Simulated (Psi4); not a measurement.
# C3H3 (propargyl radical): UDSD-PBEP86/def2-SVPD (density fitting for correlation), part 2 of 2

Psi4 1.11.

### Step 3. The singlet cation at the same level

The input, job.in:

```
memory 1.6 GB

molecule {
  1 1
  C     -2.45167398    -0.70307260    -1.24848536
  C     -0.45982706    -0.13190288    -0.23438273
  C      1.76439949     0.50610645     0.89826242
  H     -4.18770868    -1.20131779    -2.13174335
  H      3.52443371     0.44291401    -0.14322234
  H      1.81037652     1.08725393     2.85955247
  units au
  symmetry c1
  no_reorient
  no_com
}

set basis def2-SVPD
set puream true
set e_convergence 1e-09
set d_convergence 1e-08
set scf_type pk
set dft_radial_points 99
set dft_spherical_points 590
set num_frozen_docc 3

e = energy('dsd-pbep86')
```

Launch:

```
$ psi4 job.in job.out -n 1
```

job.out:

```text
Psi4 1.11 release

   => Loading Basis Set <=

    Name: DEF2-SVPD
    Role: ORBITAL
    Keyword: BASIS

         ---------------------------------------------------------
                                   SCF
                              RKS Reference
                        1 Threads,   1525 MiB Core
         ---------------------------------------------------------

  ==> Geometry <==

    Molecular point group: c1
    Full point group: C1

    Geometry (in Bohr), charge = 1, multiplicity = 1:

       Center              X                  Y                   Z               Mass
    ------------   -----------------  -----------------  -----------------  -----------------
         C           -2.451673980000    -0.703072600000    -1.248485360000    12.000000000000
         C           -0.459827060000    -0.131902880000    -0.234382730000    12.000000000000
         C            1.764399490000     0.506106450000     0.898262420000    12.000000000000
         H           -4.187708680000    -1.201317790000    -2.131743350000     1.007825032230
         H            3.524433710000     0.442914010000    -0.143222340000     1.007825032230
         H            1.810376520000     1.087253930000     2.859552470000     1.007825032230

  Running in c1 symmetry.

  Rotational constants: A =      9.65774  B =      0.31154  C =      0.30181 [cm^-1]
  Rotational constants: A = 289531.76507  B =   9339.78953  C =   9047.91948 [MHz]
  Nuclear repulsion =   53.510885506532446

  Charge       = 1
  Multiplicity = 1
  Electrons    = 20
  Nalpha       = 10
  Nbeta        = 10

  ==> Algorithm <==

  SCF Algorithm Type is PK.
  DIIS enabled.
  MOM disabled.
  Fractional occupation disabled.
  Guess Type is SAD.
  Energy threshold   = 1.00e-09
  Density threshold  = 1.00e-08
  Integral threshold = 1.00e-12

  ==> Primary Basis <==

  Basis Set: DEF2-SVPD
    Blend: DEF2-SVPD
    Number of shells: 36
    Number of basis functions: 84
    Number of Cartesian functions: 90
    Spherical Harmonics?: true
    Max angular momentum: 2

  ==> DFT Potential <==

   => LibXC <=

    Version 7.1.2

   => Composite Functional: DSD-PBEP86 <=

    DSD-PBEP86 SCS Double Hybrid XC Functional (not dispersion corrected)

    Deriv               =              1
    GGA                 =           TRUE
    Meta                =          FALSE

    Exchange Hybrid     =           TRUE
    MP2 Hybrid          =           TRUE

   => Exchange Functionals <=

    0.2800     XC_GGA_X_PBE

   => Exact (HF) Exchange <=

    0.7200               HF

   => Correlation Functionals <=

    0.4400     XC_GGA_C_P86

   => MP2 Correlation <=

    MP2 SCS Hybrid      =           TRUE
    MP2 OS Alpha        =       0.510000
    MP2 SS Alpha        =       0.360000

   => LibXC Density Thresholds  <==

    XC_GGA_C_P86:  1.00E-15
    XC_GGA_X_PBE:  1.00E-15

   => Molecular Quadrature <=

    Radial Scheme          =       TREUTLER
    Pruning Scheme         =           NONE
    Nuclear Scheme         =       TREUTLER

    Blocking Scheme        =         OCTREE
    BS radius alpha        =              1
    Pruning alpha          =              1
    Radial Points          =             99
    Spherical Points       =            590
    Total Points           =         336866
    Total Blocks           =           2475
    Max Points             =            256
    Max Functions          =             84
    Weights Tolerance      =       1.00E-15

  ==> Integral Setup <==

  Using in-core PK algorithm.
   Calculation information:
      Number of atoms:                   6
      Number of AO shells:              36
      Number of primitives:             60
      Number of atomic orbitals:        90
      Number of basis functions:        84

      Integral cutoff                 1.00e-12
      Number of threads:                 1

  Performing in-core PK
  Using 12748470 doubles for integral storage.
  We computed 219962 shell quartets total.
  Whereas there are 222111 unique shell quartets.

  ==> DiskJK: Disk-Based J/K Matrices <==

    J tasked:                  Yes
    K tasked:                  Yes
    wK tasked:                  No
    Memory [MiB]:              380
    Schwarz Cutoff:          1E-12

  Cached 100.0% of DFT collocation blocks in 0.746 [GiB].

  Minimum eigenvalue in the overlap matrix is 4.4197953211E-05.
  Reciprocal condition number of the overlap matrix is 5.8087519864E-06.
    Using symmetric orthogonalization.

  ==> Pre-Iterations <==

  SCF Guess: Superposition of Atomic Densities via on-the-fly atomic UHF (no occupation information).

   -------------------------
    Irrep   Nso     Nmo
   -------------------------
     A         84      84
   -------------------------
    Total      84      84
   -------------------------

  ==> Iterations <==

                        Total Energy        Delta E     RMS |[F,P]|

   @RKS iter SAD:  -114.63613389853595   -1.14636e+02   0.00000e+00
   @RKS iter   1:  -115.11301979282914   -4.76886e-01   2.48286e-03 DIIS/ADIIS
   @RKS iter   2:  -115.13451892601964   -2.14991e-02   1.47682e-03 DIIS/ADIIS
   @RKS iter   3:  -115.14285816747106   -8.33924e-03   4.39478e-04 DIIS/ADIIS
   @RKS iter   4:  -115.14366081952251   -8.02652e-04   2.01217e-04 DIIS/ADIIS
   @RKS iter   5:  -115.14383318926451   -1.72370e-04   5.02819e-05 DIIS
   @RKS iter   6:  -115.14385403657701   -2.08473e-05   1.55812e-05 DIIS
   @RKS iter   7:  -115.14385909620087   -5.05962e-06   6.59104e-06 DIIS
   @RKS iter   8:  -115.14385983723108   -7.41030e-07   1.86136e-06 DIIS
   @RKS iter   9:  -115.14385988628776   -4.90567e-08   4.44806e-07 DIIS
   @RKS iter  10:  -115.14385988812373   -1.83597e-09   7.11926e-08 DIIS
   @RKS iter  11:  -115.14385988814875   -2.50253e-11   5.28989e-09 DIIS
  Energy and wave function converged.

  ==> Post-Iterations <==

   Electrons on quadrature grid:
      Ntotal   =   20.0000000265 ; deviation = 2.648e-08

    Orbital Energies [Eh]
    ---------------------

    Doubly Occupied:

       1A    -11.238036     2A    -11.198008     3A    -11.153918
       4A     -1.253888     5A     -1.143588     6A     -0.937387
       7A     -0.885605     8A     -0.853844     9A     -0.671185
      10A     -0.638009

    Virtual:

      11A     -0.316711    12A     -0.133034    13A     -0.104363
      14A     -0.064671    15A     -0.061681    16A     -0.041953
      17A      0.000170    18A      0.004486    19A      0.037992
      20A      0.048561    21A      0.056481    22A      0.069999
      23A      0.087520    24A      0.103646    25A      0.124397
      26A      0.140422    27A      0.154623    28A      0.178127
      29A      0.195029    30A      0.198331    31A      0.223777
      32A      0.240303    33A      0.262173    34A      0.266166
      35A      0.272058    36A      0.274032    37A      0.285243
      38A      0.299184    39A      0.347652    40A      0.361263
      41A      0.364337    42A      0.408662    43A      0.416344
      44A      0.422235    45A      0.519057    46A      0.626760
      47A      0.752698    48A      0.776529    49A      0.799483
      50A      0.824810    51A      0.850996    52A      0.920183
      53A      0.924594    54A      0.937244    55A      0.942239
      56A      0.991601    57A      1.064096    58A      1.066179
      59A      1.169811    60A      1.340400    61A      1.346179
      62A      1.394947    63A      1.449087    64A      1.486110
      65A      1.580203    66A      1.586131    67A      1.617617
      68A      1.727746    69A      1.739240    70A      1.800379
      71A      1.899398    72A      1.929966    73A      2.076135
      74A      2.099756    75A      2.120779    76A      2.170736
      77A      2.207999    78A      2.439483    79A      2.649776
      80A      2.864378    81A      2.929272    82A      3.125062
      83A      3.187162    84A      3.881733

    Final Occupation by Irrep:
              A
    DOCC [    10 ]
    NA   [    10 ]
    NB   [    10 ]

  @RKS Final Energy:  -115.14385988814875

   => Energetics <=

    Nuclear Repulsion Energy =             53.5108855065324462
    One-Electron Energy =                -253.9123984595288732
    Two-Electron Energy =                  90.0738195873626069
    DFT Exchange-Correlation Energy =      -4.8161665225149353
    Empirical Dispersion Energy =           0.0000000000000000
    VV10 Nonlocal Energy =                  0.0000000000000000
    Total Energy =                       -115.1438598881487536

Computation Completed

Properties will be evaluated at   0.000000,   0.000000,   0.000000 [a0]

Properties computed using the SCF density matrix

 Multipole Moments:

 ------------------------------------------------------------------------------------
     Multipole            Electronic (a.u.)      Nuclear  (a.u.)        Total (a.u.)
 ------------------------------------------------------------------------------------

 L = 1.  Multiply by 2.5417464519 to convert [e a0] to [Debye]
 Dipole X            :          5.7239052           -5.7355077           -0.0116026
 Dipole Y            :          1.6410954           -1.6443640           -0.0032686
 Dipole Z            :          2.9171968           -2.9230472           -0.0058504
 Magnitude           :                                                    0.0133989

 ------------------------------------------------------------------------------------

	total time  =          9 seconds =       0.15 minutes

   => Loading Basis Set <=

    Name: (DEF2-SVPD AUX)
    Role: RIFIT
    Keyword: DF_BASIS_MP2

	 --------------------------------------------------------
	                          DF-MP2
	      2nd-Order Density-Fitted Moller-Plesset Theory
	              RMP2 Wavefunction,   1 Threads

	 --------------------------------------------------------

   => Auxiliary Basis Set <=

  Basis Set: (DEF2-SVPD AUX)
    Blend: DEF2-SVPD-RI
    Number of shells: 87
    Number of basis functions: 261
    Number of Cartesian functions: 300
    Spherical Harmonics?: true
    Max angular momentum: 3

	 --------------------------------------------------------
	                 NBF =    84, NAUX =   261
	 --------------------------------------------------------
	   CLASS    FOCC     OCC    AOCC    AVIR     VIR    FVIR
	   PAIRS       3      10       7      74      74       0
	 --------------------------------------------------------

	-----------------------------------------------------------
	 ==================> DF-MP2 Energies <====================
	-----------------------------------------------------------
	 Reference Energy          =    -115.1438598881487536 [Eh]
	 Singles Energy            =      -0.0000000000000000 [Eh]
	 Same-Spin Energy          =      -0.0988504463663702 [Eh]
	 Opposite-Spin Energy      =      -0.3207016808102000 [Eh]
	 Correlation Energy        =      -0.4195521271765702 [Eh]
	 Total Energy              =    -115.5634120153253264 [Eh]
	-----------------------------------------------------------
	 ================> DF-SCS-MP2 Energies <==================
	-----------------------------------------------------------
	 SCS Same-Spin Scale       =       0.3600000000000000 [-]
	 SCS Opposite-Spin Scale   =       0.5100000000000000 [-]
	 SCS Same-Spin Energy      =      -0.0355861606918933 [Eh]
	 SCS Opposite-Spin Energy  =      -0.1635578572132020 [Eh]
	 SCS Correlation Energy    =      -0.4177921657610300 [Eh]
	 SCS Total Energy          =    -115.5616520539097820 [Eh]
	-----------------------------------------------------------

    DSD-PBEP86 Energy Summary
    -------------------------
    DFT Reference Energy                  =  -115.1438598881487536
    Scaled MP2 Correlation                =    -0.1991440179050953
    @Final double-hybrid DFT total energy =  -115.3430039060538519

	total time  =          0 seconds =       0.00 minutes

    Psi4 run time: 0:00:09.50
```

Wall time 11 s (1 thread of Intel Xeon 6975P-C (Granite Rapids), shared host); peak memory 1.1 GiB.

### Step 4. What came out

The summary covers parts 1 to 2.

At UDSD-PBEP86/def2-SVPD (density fitting for correlation), 3 core orbitals frozen:

| quantity | value |
| --- | --- |
| doublet C3H3: total energy | -115.65735 Eh |
| doublet C3H3: HOMO energy (SCF part's orbitals) (highest over α and β) | -8.47 eV |
| doublet C3H3: LUMO energy (SCF part's orbitals) (lowest over α and β) | 0.29 eV |
| doublet C3H3: ⟨S²⟩ | 0.849 |
| singlet cation: total energy | -115.34300 Eh |
| singlet cation: HOMO energy (SCF part's orbitals) | -17.36 eV |
| singlet cation: LUMO energy (SCF part's orbitals) | -8.62 eV |
| singlet cation: HOMO–LUMO gap (SCF part's orbitals) | 8.74 eV |
| vertical ionisation energy (to the singlet cation) | 8.554 eV |

In words: Removing an electron at fixed nuclei costs 8.55 eV (825 kJ/mol). 
